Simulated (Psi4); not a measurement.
**[B2H5]− (SMILES B[BH3-]) at MP2.5/aug-cc-pV(D+d)Z (density fitting, density fitting for correlation)**

Aim: the vertical electron affinity of [B2H5]− at MP2.5/aug-cc-pV(D+d)Z (density fitting, density fitting for correlation), from 2 runs. 

Program for the calculation: Psi4 1.11.

## 1. Starting point

[B2H5]−: 7 atoms, total charge -1, spin state singlet. As SMILES, `B[BH3-]`. The shape is that of a GFN2-xTB (4 decimals) optimisation.

Bond lengths: B1–B2 1.681 Å, B1–H3 1.204 Å, B1–H4 1.203 Å, B2–H5 1.241 Å, B2–H6 1.241 Å, B2–H7 1.240 Å. Angles: B1–B2–H5 110.6°, B1–B2–H6 110.3°, B1–B2–H7 115.9°, B2–B1–H3 126.5°, B2–B1–H4 123.5°, H5–B2–H6 105.3°, H5–B2–H7 107.0°, H6–B2–H7 107.0°, H3–B1–H4 110.0°.

## 2. A single-point energy at MP2.5/aug-cc-pV(D+d)Z (density fitting, density fitting for correlation)

Input file b2h5.sdf:

```

     RDKit          3D

  7  6  0  0  0  0  0  0  0  0999 V2000
    0.2100   -0.8136    0.4743 B   0  0  0  0  0  0  0  0  0  0  0  0
   -0.1199    0.6135   -0.3494 B   0  0  0  0  0  0  0  0  0  0  0  0
    1.2622   -1.1283    0.9690 H   0  0  0  0  0  0  0  0  0  0  0  0
   -0.6063   -1.6782    0.6575 H   0  0  0  0  0  0  0  0  0  0  0  0
   -0.5315    0.3716   -1.4951 H   0  0  0  0  0  0  0  0  0  0  0  0
   -1.0422    1.2301    0.2075 H   0  0  0  0  0  0  0  0  0  0  0  0
    0.8278    1.4050   -0.4638 H   0  0  0  0  0  0  0  0  0  0  0  0
  2  1  1  0
  3  1  1  0
  4  1  1  0
  5  2  1  0
  6  2  1  0
  7  2  1  0
M  CHG  1   2  -1
M  END
$$$$
```

Input file calc.py:

```python
import psi4
from rdkit import Chem

psi4.set_memory(1600000000)
psi4.set_num_threads(1)
psi4.set_output_file('output.dat', False)

rd = Chem.SDMolSupplier('b2h5.sdf', removeHs=False, sanitize=False)[0]
xyz = rd.GetConformer().GetPositions()
atoms = '\n'.join(f'{a.GetSymbol()} {x:.4f} {y:.4f} {z:.4f}' for a, (x, y, z) in zip(rd.GetAtoms(), xyz))
m = psi4.geometry('-1 1\n' + atoms + '')

options = {'basis': 'aug-cc-pV(D+d)Z', 'freeze_core': True, 'mp_type': 'df'}
psi4.set_options(options)

result, w = psi4.energy('mp2.5', molecule=m, return_wfn=True)
print(f'total energy {result:.8f} hartree = {result * 27.211386:.5f} eV')
```

The run is started by

```
python calc.py
```

output.dat:

```text
[...]
  Running in c1 symmetry.
[...]
  Nuclear repulsion =   26.045662651540741
[...]
  Multiplicity = 1
[...]
  Nalpha       = 8
  Nbeta        = 8
[...]
    Number of basis functions: 91
[...]
   @DF-RHF iter   1:   -52.08189258253670   -8.78212e-01   4.49687e-03 DIIS/ADIIS
[...]
   @DF-RHF iter  10:   -52.22062291302927   -9.49285e-12   6.65980e-09 DIIS
[...]
    Orbital Energies [Eh]
    ---------------------
    Doubly Occupied:
       1A     -7.381464     2A     -7.292010     3A     -0.514364
       4A     -0.414514     5A     -0.283292     6A     -0.200640
       7A     -0.183692     8A     -0.168872
[...]
  @DF-RHF Final Energy:   -52.22062291302927
   => Energetics <=
    Nuclear Repulsion Energy =             26.0456626515407415
    One-Electron Energy =                -123.6548790075068354
    Two-Electron Energy =                  45.3885934429368234
    Total Energy =                        -52.2206229130292741
[...]
 Multipole Moments:
 ------------------------------------------------------------------------------------
     Multipole            Electronic (a.u.)      Nuclear  (a.u.)        Total (a.u.)
 ------------------------------------------------------------------------------------
 L = 1.  Multiply by 2.5417464519 to convert [e a0] to [Debye]
 Dipole X            :          0.4749384           -0.2628936            0.2120448
 Dipole Y            :         -1.5060089            0.5841199           -0.9218890
 Dipole Z            :          0.8942448           -0.3645485            0.5296963
 Magnitude           :                                                    1.0841681
[...]
	DF-MP2 Total Energy (a.u.)         :   -52.44314738731891
[...]
	DF-MP3 Total Energy (a.u.)         :   -52.47925410265338
[...]
```

On the terminal:

```text
total energy -52.46120074 hartree = -1427.54198 eV
```

Wall time 1.9 s (1 thread of Intel Xeon 6975P-C (Granite Rapids), shared host); peak memory 0.28 GiB.

## 3. Doublet [B2H5]2−, same level

Input file input.in:

```
memory 1.6 GB

molecule {
  -2 2
  B
  B 1 1.680491
  H 1 1.204457 2 126.49109
  H 1 1.203128 3 110.02386 2 -179.61591
  H 2 1.24119 1 110.61075 4 -57.55497
  H 2 1.241314 5 105.33694 1 -119.23939
  H 2 1.240021 5 107.0181 6 -113.63114
}

set {
  reference uhf
  freeze_core true
  mp_type df
}

result, w = energy("mp2.5/aug-cc-pV(D+d)Z", return_wfn=True)
print_variables()
```

The run is started by

```
psi4 input.in input.out -n 1
```

input.out:

```text
[...]
  Running in c1 symmetry.
[...]
  Nuclear repulsion =   26.045678331793063
[...]
  Multiplicity = 2
[...]
  Nalpha       = 9
  Nbeta        = 8
[...]
    Number of basis functions: 91
[...]
   @DF-UHF iter   1:   -51.68045629458430   -4.76773e-01   6.42311e-03 DIIS/ADIIS
[...]
   @DF-UHF iter  35:   -52.04679021176545   -7.88489e-11   9.66526e-09 DIIS
[...]
   @S^2 Observed:                7.503497349E-01
[...]
    Orbital Energies [Eh]
    ---------------------
    Alpha Occupied:
       1A     -7.252899     2A     -7.170946     3A     -0.387454
       4A     -0.288789     5A     -0.153292     6A     -0.081579
       7A     -0.061723     8A     -0.044017     9A      0.172734
    Alpha Virtual:
      10A      0.226746    11A      0.244006    12A      0.256278
      13A      0.260733    14A      0.271641    15A      0.284850
      16A      0.310359    17A      0.331618    18A      0.347804
      19A      0.356933    20A      0.390713    21A      0.423853
      22A      0.441296    23A      0.541187    24A      0.554107
      25A      0.555970    26A      0.579700    27A      0.589483
[...]
  @DF-UHF Final Energy:   -52.04679021176545
   => Energetics <=
    Nuclear Repulsion Energy =             26.0456783317930629
    One-Electron Energy =                -125.4822959214551190
    Two-Electron Energy =                  47.3898273778966157
    Total Energy =                        -52.0467902117654475
  UHF NO Occupations:
  HONO-2 :    7  A 1.9999783
  HONO-1 :    8  A 1.9998888
[...]
 Multipole Moments:
 ------------------------------------------------------------------------------------
     Multipole            Electronic (a.u.)      Nuclear  (a.u.)        Total (a.u.)
 ------------------------------------------------------------------------------------
 L = 1.  Multiply by 2.5417464519 to convert [e a0] to [Debye]
 Dipole X            :         -0.0067023            0.0113483            0.0046459
 Dipole Y            :         -1.3847365           -0.1245612           -1.5092976
 Dipole Z            :         -0.2384956            0.7263489            0.4878533
 Magnitude           :                                                    1.5861909
[...]
	DF-SCS-MP2 Total Energy (a.u.)     :   -52.28598947393702
	DF-SOS-MP2 Total Energy (a.u.)     :   -52.29169039255568
	DF-SCS(N)-MP2 Total Energy (a.u.)  :   -52.11615651181067
[...]
	DF-MP2 Total Energy (a.u.)         :   -52.27458763669971
[...]
	DF-MP3 Total Energy (a.u.)         :   -52.31100161185771
[...]
```

Wall time 3.3 s (1 thread of Intel Xeon 6975P-C (Granite Rapids), shared host); peak memory 0.26 GiB.

## 4. Results

Level: MP2.5/aug-cc-pV(D+d)Z (density fitting, density fitting for correlation), 2 core orbitals frozen.

| quantity | value |
| --- | --- |
| singlet [B2H5]−: total energy | -52.46120 Eh |
| singlet [B2H5]−: HOMO energy (Hartree–Fock orbitals) | -4.60 eV |
| singlet [B2H5]−: LUMO energy (Hartree–Fock orbitals) | 3.84 eV |
| singlet [B2H5]−: HOMO–LUMO gap (to an unbound level, set by the basis) | 8.43 eV |
| singlet [B2H5]−: correlation energy (2 core orbitals frozen) | -240.6 mEh |
| doublet [B2H5]2−: total energy | -52.29279 Eh |
| doublet [B2H5]2−: HOMO energy (Hartree–Fock orbitals) (highest over α and β) | 4.70 eV |
| doublet [B2H5]2−: LUMO energy (Hartree–Fock orbitals) (lowest over α and β) | 6.17 eV |
| doublet [B2H5]2−: correlation energy (2 core orbitals frozen) | -246.0 mEh |
| doublet [B2H5]2−: ⟨S²⟩ of the reference determinant | 0.750 |
| vertical electron affinity (to the doublet dianion) | -4.583 eV |

What this shows: The dianion lies 4.58 eV (106 kcal/mol) above the anion: the electron isn't bound at this level, and such a value depends on the basis. The HOMO (doublet [B2H5]2−) lies at positive energy, 4.70 eV: the electron is unbound at this level or held by a compact basis; values depend on the basis.
